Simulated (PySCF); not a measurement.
FLi, triplet, at the geometry of the source list (a higher spin typed on purpose: for a closed-shell molecule this is an excited state).

Input for PySCF:
```python
from pyscf import gto, scf, dft

mol = gto.M(
    atom='''
Li   -0.406400   -0.335100   -0.549000
F     0.406400    0.335100    0.549000
''',
    basis='def2-svp',
    charge=0,
    spin=2,
    verbose=4,
)

mf = dft.UKS(mol)
mf.xc = 'lc_wpbe'
mf.kernel()
mf.analyze()
```

### Question
Predict the nuclear repulsion energy from PySCF with LC-WPBE/def2-SVP.

### Answer
9.3897 Eh

### Question
Estimate the HOMO energy that LC-WPBE/def2-SVP returns for this input.

### Answer
-4.99 eV

### Question
Give the dipole moment at the level LC-WPBE/def2-SVP.

### Answer
3.11 D

### Question
Give the number of basis functions at the level LC-WPBE/def2-SVP.

### Answer
23

### Question
Predict the total energy from LC-WPBE/def2-SVP.

### Answer
-214.041107 Ry

These values belong to the state on which the SCF converged, which isn't shown to be the lowest.
